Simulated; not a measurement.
Start from `CCCCN` and change one atom or group to get `CCCC`.

PBE0-D4/def2-TZVP geometries, multiplicity 1. Each molecule was computed in one conformer, which needn't be the lowest.

```json
{"property": "LUMO energy (B3LYP/def2-TZVPP) / eV", "`CCCCN`": "0.69"}
{"property": "HOMO energy (PBE0/def2-TZVPP) / eV", "`CCCCN`": "-6.79"}
{"property": "HOMO–LUMO gap (PBE0/def2-TZVPP) / eV", "`CCCCN`": "7.83"}
{"property": "HOMO energy (PBE/def2-TZVPP) / eV", "`CCCCN`": "-5.30"}
{"property": "HOMO–LUMO gap (PBE/def2-TZVPP) / eV", "`CCCCN`": "5.53"}
{"property": "HOMO energy (B3LYP/def2-TZVPP) / eV", "`CCCCN`": "-6.56"}
```

Task: What does the change do to each property? (An estimate is asked.)

Result: the program gave:
| property | `CCCC` | shift |
| --- | --- | --- |
| LUMO energy (B3LYP/def2-TZVPP) / eV | 0.95 | 0.26 |
| HOMO energy (PBE0/def2-TZVPP) / eV | -8.96 | -2.17 |
| HOMO–LUMO gap (PBE0/def2-TZVPP) / eV | 10.25 | 2.42 |
| HOMO energy (PBE/def2-TZVPP) / eV | -7.56 | -2.26 |
| HOMO–LUMO gap (PBE/def2-TZVPP) / eV | 8.07 | 2.54 |
| HOMO energy (B3LYP/def2-TZVPP) / eV | -8.80 | -2.24 |

With PBE0 the HOMO falls by 2.17 eV and the LUMO rises by 0.25 eV, so the gap widens by about 2.42 eV. PBE moves the HOMO by -2.26 eV and ωB97M-V by -2.10 eV.

B3LYP here is the variant with VWN-RPA as its local correlation; programs differ in this.

Positive LUMOs are unbound, so they and the gaps depend on the basis.

Wall-clock times of runs on species here (14 to 16 atoms): PBE0-D4/def2-TZVPP single point (2 runs), 1.9 to 3 s each on 2 to 4 threads; B97M-V/def2-TZVPP single point, 9 s on 2 threads; PBE0-D4/def2-TZVP relaxation (2 runs), 16 to 18 s each on 2 to 4 threads; PBE0-D4/def2-TZVP vibrational analysis, 3.1 min on 2 threads. The processor was Intel Xeon 6975P-C (where recorded). Some hosts were shared with other jobs. The program was a development build.
